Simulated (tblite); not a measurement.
# One shape, several levels: triplet CH6SSi

We compute a comparison of 3 runs (GFN2-xTB, GFN1-xTB, IPEA1-xTB) of triplet CH6SSi. Input form: a Python script.

The calculation is run with tblite 0.8.0.

16 further runs of the same task are left out: 16 set aside as unsound or not needed.

### Step 1. The system as given

The species is CH6SSi (9 atoms), meant as a triplet with charge 0. As SMILES of the parent species, `[SiH3]CS`. The shape is that of a GFN2-xTB optimisation. This is one conformer, not always the lowest. That shape belongs to the parent species and isn't relaxed for this state.

Bond lengths: Si1–C2 1.906 Å, C2–S3 1.828 Å, Si1–H4 1.460 Å, Si1–H5 1.462 Å, Si1–H6 1.465 Å, C2–H7 1.088 Å, C2–H8 1.089 Å, S3–H9 1.331 Å. Some angles: Si1–C2–S3 111.4°, Si1–C2–H7 111.6°, Si1–C2–H8 113.5°, S3–C2–H7 104.3°, S3–C2–H8 107.7°, C2–Si1–H4 108.4°, C2–Si1–H5 107.5°, C2–Si1–H6 107.5°, C2–S3–H9 96.9°, H7–C2–H8 107.8°.

### Step 2. Energy and forces at GFN2-xTB (run 1)

molecule.xyz reads:

```xyz
9
start geometry
Si    -0.898030     0.239000    -0.645210
C      0.889410    -0.062170    -0.056770
S      0.928850    -1.060330     1.473860
H     -1.537740    -1.056260    -0.855130
H     -0.829700     1.021650    -1.878370
H     -1.588610     0.985960     0.409360
H      1.454610    -0.650420    -0.776700
H      1.444840     0.855430     0.131480
H      0.136370    -0.272860     2.197480
```

run.py reads:

```python
import json
import numpy as np
from tblite.interface import Calculator
from tblite.interface import symbols_to_numbers

symbols = list(map(str, np.loadtxt("molecule.xyz", skiprows=2, usecols=0, dtype=str, ndmin=1)))
numbers = np.array(symbols_to_numbers(symbols))
positions = np.loadtxt("molecule.xyz", skiprows=2, usecols=(1, 2, 3), ndmin=2) / 0.5291772

calculator = Calculator("GFN2-xTB", numbers, positions, charge=0, uhf=2)
calculator.set("verbosity", 0)
calculator.set("accuracy", 0.1)
calculator.add("spin-polarization", 1.0)
sp = calculator.singlepoint()

print(f"total energy: {sp.get('energy') * 2625.4996:.8f} kJ/mol")
eps = np.atleast_2d(sp.get("orbital-energies")) * 27.211386
occ = np.atleast_2d(sp.get("orbital-occupations"))
filled = occ.sum(axis=0) if eps.shape[0] == 1 else occ[0]
homo = np.nonzero(filled > 0.5)[0].max()
print("  MO   occupation   energy/eV")
for i in range(max(0, homo - 4), min(eps.shape[1], homo + 5)):
    print(f"{i + 1:4d} {filled[i]:10.4f} {eps[0, i]:12.4f}")
mu = sp.get("dipole") * 2.541746
print(f"Dipole moment: {np.linalg.norm(mu):.4f} D, components " + " ".join(f"{c:.4f}" for c in mu))
q = sp.get("charges")
g = sp.get("gradient")
print("atom     charge      dE/dx        dE/dy        dE/dz   (Eh/bohr)")
for i, s in enumerate(symbols):
    print(f"{s:<2}{i + 1:<3} {q[i]:9.4f} {g[i, 0]:12.7f} {g[i, 1]:12.7f} {g[i, 2]:12.7f}")
print(f"gradient norm {np.linalg.norm(g):.6f} Eh/bohr")
out = {k: np.asarray(sp.get(k)).tolist() for k in ("energy", "gradient", "charges", "dipole", "orbital-energies", "orbital-occupations")}
out.update(symbols=symbols, positions=(positions * 0.529177210903).tolist())
json.dump(out, open("results.json", "w"))
```

Command:

```console
$ python run.py
```

The program printed:

```text
total energy: -26262.56985570 kJ/mol
  MO   occupation   energy/eV
   7     1.0000     -12.1021
   8     1.0000     -11.8897
   9     1.0000     -11.8651
  10     1.0000     -11.0940
  11     1.0000      -6.0848
  12     0.0000      -4.9778
  13     0.0000      -4.9433
  14     0.0000      -4.7756
  15     0.0000      -4.3533
Dipole moment: 1.9657 D, components -0.4253 1.7248 -0.8415
atom     charge      dE/dx        dE/dy        dE/dz   (Eh/bohr)
Si1      0.4230    0.0108558   -0.0120478    0.0133844
C 2     -0.1367   -0.0011515   -0.0201996    0.0165403
S 3     -0.1814   -0.0228789    0.0581203   -0.0361851
H 4     -0.0898   -0.0028401    0.0027785    0.0001564
H 5     -0.0991    0.0027113    0.0005516   -0.0000379
H 6     -0.1007   -0.0028960   -0.0006010   -0.0020403
H 7      0.0228    0.0003868    0.0011930    0.0010324
H 8      0.0346    0.0059119   -0.0067187    0.0023956
H 9      0.1273    0.0099006   -0.0230763    0.0047543
gradient norm 0.084344 Eh/bohr
```

Run time: 0.18 s. Hardware: 1 thread of Intel Xeon at 2.70GHz, shared host.

### Step 3. Energy and forces at GFN1-xTB (run 2)

start.xyz reads:

```xyz
9

Si    -0.898030     0.239000    -0.645210
C      0.889410    -0.062170    -0.056770
S      0.928850    -1.060330     1.473860
H     -1.537740    -1.056260    -0.855130
H     -0.829700     1.021650    -1.878370
H     -1.588610     0.985960     0.409360
H      1.454610    -0.650420    -0.776700
H      1.444840     0.855430     0.131480
H      0.136370    -0.272860     2.197480
```

calc.py reads:

```python
import json
import numpy as np
from tblite.interface import Calculator
from tblite.interface import symbols_to_numbers

symbols = list(map(str, np.loadtxt("start.xyz", skiprows=2, usecols=0, dtype=str, ndmin=1)))
numbers = np.array(symbols_to_numbers(symbols))
positions = np.loadtxt("start.xyz", skiprows=2, usecols=(1, 2, 3), ndmin=2) / 0.5291772

tb = Calculator("GFN1-xTB", numbers, positions, charge=0, uhf=2)
tb.set("accuracy", 0.1)
tb.add("spin-polarization", 1.0)
result = tb.singlepoint()

print(f"E(total): {result.get('energy') * 27.211386:.8f} eV")
eps = np.atleast_2d(result.get("orbital-energies")) * 27.211386
occ = np.atleast_2d(result.get("orbital-occupations"))
filled = occ.sum(axis=0) if eps.shape[0] == 1 else occ[0]
homo = np.nonzero(filled > 0.5)[0].max()
print(f"HOMO {eps[0, homo]:.4f} eV")
if homo + 1 < eps.shape[1]:
    print(f"LUMO {eps[0, homo + 1]:.4f} eV, gap {eps[0, homo + 1] - eps[0, homo]:.4f} eV")
mu = result.get("dipole") * 2.541746
print(f"Dipole moment: {np.linalg.norm(mu):.4f} D, components " + " ".join(f"{c:.4f}" for c in mu))
q = result.get("charges")
g = result.get("gradient")
print("atom     charge      dE/dx        dE/dy        dE/dz   (Eh/bohr)")
for i, s in enumerate(symbols):
    print(f"{s:<2}{i + 1:<3} {q[i]:9.4f} {g[i, 0]:12.7f} {g[i, 1]:12.7f} {g[i, 2]:12.7f}")
print(f"gradient norm {np.linalg.norm(g):.6f} Eh/bohr")
out = {k: np.asarray(result.get(k)).tolist() for k in ("energy", "gradient", "charges", "dipole", "orbital-energies", "orbital-occupations")}
out.update(symbols=symbols, positions=(positions * 0.529177210903).tolist())
json.dump(out, open("results.json", "w"))
```

Command:

```console
$ python calc.py
```

The program printed:

```text
------------------------------------------------------------
  cycle        total energy    energy error   density error
------------------------------------------------------------
      1     -10.68522590351  -1.0770312E+01   2.9883623E-01
      2     -10.62356796641   6.1657937E-02   2.2900162E-01
      3     -10.48936938575   1.3419858E-01   2.0174133E-01
      4     -10.69642482847  -2.0705544E-01   7.0480796E-02
      5     -10.70402748154  -7.6026531E-03   4.3413588E-02
      6     -10.70567734686  -1.6498653E-03   3.2241604E-02
      7     -10.70624273727  -5.6539041E-04   1.1374769E-02
      8     -10.70647886938  -2.3613211E-04   3.7352307E-03
      9     -10.70648807252  -9.2031450E-06   9.9921583E-04
     10     -10.70649067881  -2.6062831E-06   1.3839665E-04
     11     -10.70649065683   2.1975877E-08   1.1370652E-04
     12     -10.70649069075  -3.3914867E-08   5.3423656E-05
     13     -10.70649069630  -5.5485714E-09   7.7193534E-06
     14     -10.70649069628   1.6610713E-11   6.0671560E-06
     15     -10.70649069632  -4.3513637E-11   1.1954194E-06
------------------------------------------------------------

 total:                                   0.011 sec
E(total): -291.33845104 eV
HOMO -5.9229 eV
LUMO -5.1130 eV, gap 0.8099 eV
Dipole moment: 1.4733 D, components 0.9297 0.6356 0.9498
atom     charge      dE/dx        dE/dy        dE/dz   (Eh/bohr)
Si1      0.1767    0.0049551   -0.0104627    0.0102218
C 2     -0.1014    0.0004045   -0.0228452    0.0275012
S 3     -0.0460   -0.0131935    0.0515655   -0.0472782
H 4     -0.0705   -0.0026026   -0.0034430    0.0002234
H 5     -0.0675    0.0072428    0.0030224   -0.0032772
H 6     -0.0788   -0.0025477    0.0021175    0.0032556
H 7      0.0223   -0.0015296    0.0004809    0.0012063
H 8      0.0403    0.0038983   -0.0062015    0.0019784
H 9      0.1249    0.0033726   -0.0142339    0.0061687
gradient norm 0.083734 Eh/bohr
```

Wall time 0.19 s (1 thread of Intel Xeon at 2.70GHz, shared host).

### Step 4. Energy and gradient at IPEA1-xTB (run 3)

calc.py reads:

```python
# IPEA1-xTB energy and gradient
import json
import numpy as np
from tblite.interface import Calculator
from tblite.interface import symbols_to_numbers

geometry = """
Si    -0.898030     0.239000    -0.645210
C      0.889410    -0.062170    -0.056770
S      0.928850    -1.060330     1.473860
H     -1.537740    -1.056260    -0.855130
H     -0.829700     1.021650    -1.878370
H     -1.588610     0.985960     0.409360
H      1.454610    -0.650420    -0.776700
H      1.444840     0.855430     0.131480
H      0.136370    -0.272860     2.197480
"""
lines = [l.split() for l in geometry.strip().splitlines()]
symbols = [l[0] for l in lines]
numbers = np.array(symbols_to_numbers(symbols))
positions = np.array([l[1:4] for l in lines], float) / 0.52917721

calc = Calculator("IPEA1-xTB", numbers, positions, charge=0, uhf=2)
calc.set("accuracy", 0.1)
calc.add("spin-polarization", 1.0)
sp = calc.singlepoint()

print(f"Total energy: {sp.get('energy') * 627.5095:.8f} kcal/mol")
eps = np.atleast_2d(sp.get("orbital-energies")) * 27.211386
occ = np.atleast_2d(sp.get("orbital-occupations"))
filled = occ.sum(axis=0) if eps.shape[0] == 1 else occ[0]
homo = np.nonzero(filled > 0.5)[0].max()
print("  MO   occupation   energy/eV")
for i in range(max(0, homo - 4), min(eps.shape[1], homo + 5)):
    print(f"{i + 1:4d} {filled[i]:10.4f} {eps[0, i]:12.4f}")
mu = sp.get("dipole") * 2.541746
print(f"|mu|: {np.linalg.norm(mu):.4f} D, components " + " ".join(f"{c:.4f}" for c in mu))
q = sp.get("charges")
g = sp.get("gradient")
print("atom     charge      dE/dx        dE/dy        dE/dz   (Eh/bohr)")
for i, s in enumerate(symbols):
    print(f"{s:<2}{i + 1:<3} {q[i]:9.4f} {g[i, 0]:12.7f} {g[i, 1]:12.7f} {g[i, 2]:12.7f}")
print(f"gradient norm {np.linalg.norm(g):.6f} Eh/bohr")
out = {k: np.asarray(sp.get(k)).tolist() for k in ("energy", "gradient", "charges", "dipole", "orbital-energies", "orbital-occupations")}
out.update(symbols=symbols, positions=(positions * 0.529177210903).tolist())
json.dump(out, open("results.json", "w"))
```

Command:

```console
$ python calc.py
```

The program printed:

```text
------------------------------------------------------------
  cycle        total energy    energy error   density error
------------------------------------------------------------
      1     -11.23747683577  -1.1356628E+01   2.8592274E-01
      2     -11.23991492889  -2.4380931E-03   1.8066109E-01
      3     -11.17602581479   6.3889114E-02   1.2409582E-01
      4     -11.24291154668  -6.6885732E-02   5.7789783E-02
      5     -11.25641921448  -1.3507668E-02   2.2847974E-02
      6     -11.25611505986   3.0415462E-04   2.2233961E-02
      7     -11.25710525627  -9.9019641E-04   6.0213332E-03
      8     -11.25715199602  -4.6739746E-05   1.4145852E-03
      9     -11.25715527827  -3.2822509E-06   4.0612594E-04
     10     -11.25715550641  -2.2814077E-07   2.4830139E-04
     11     -11.25715565822  -1.5180623E-07   1.3036334E-04
     12     -11.25715570044  -4.2223270E-08   1.4862209E-05
     13     -11.25715570080  -3.6358472E-10   1.6097834E-05
     14     -11.25715570118  -3.8128967E-10   8.1095609E-06
     15     -11.25715570135  -1.6156676E-10   6.8980267E-07
------------------------------------------------------------

 total:                                   0.014 sec
Total energy: -7063.97214557 kcal/mol
  MO   occupation   energy/eV
   7     1.0000     -13.0179
   8     1.0000     -12.9376
   9     1.0000     -12.9275
  10     1.0000     -11.6683
  11     1.0000      -6.2644
  12     0.0000      -5.4005
  13     0.0000      -4.8355
  14     0.0000      -4.7550
  15     0.0000      -4.5902
|mu|: 1.6806 D, components 0.7784 0.5832 1.3705
atom     charge      dE/dx        dE/dy        dE/dz   (Eh/bohr)
Si1      0.0857    0.0078169   -0.0092773    0.0057142
C 2     -0.0622   -0.0013269   -0.0054884    0.0071966
S 3     -0.0266   -0.0068425    0.0310968   -0.0181219
H 4     -0.0542   -0.0046602   -0.0140449   -0.0010914
H 5     -0.0637    0.0109050    0.0088731   -0.0120222
H 6     -0.0602   -0.0048850    0.0083053    0.0126705
H 7      0.0290   -0.0045830    0.0026374    0.0014125
H 8      0.0480    0.0009366   -0.0081645   -0.0020353
H 9      0.1042    0.0026392   -0.0139373    0.0062769
gradient norm 0.052571 Eh/bohr
```

Wall time 0.2 s (1 thread of Intel Xeon at 2.70GHz, shared host).

### Step 5. All runs side by side

```
run      level  energy (Eh)  dipole moment (D)  HOMO energy (eV)  LUMO energy (eV)  wall time
  1   GFN2-xTB   -10.002885               1.97             -6.08             -4.98     0.18 s
  2   GFN1-xTB   -10.706491               1.47             -5.92             -5.11     0.19 s
  3  IPEA1-xTB   -11.257156               1.68             -6.26             -5.40      0.2 s
```

### Step 6. What came out

| quantity | value |
| --- | --- |
| run 3: total energy | -11.25716 Eh |
| run 3: dipole moment | 1.68 D |
| run 3: HOMO energy (as the program lists it) | -6.26 eV |
| run 3: LUMO energy (as the program lists it) | -5.40 eV |
| run 3: largest force on an atom | 1.884 eV/Å |

In words: The dipole moment (its size) runs from 1.47 D (GFN1-xTB) to 1.97 D (GFN2-xTB). Force-field and semi-empirical energies have zeros of their own, so their totals don't compare. All runs together took 0.57 s, the longest 0.2 s.
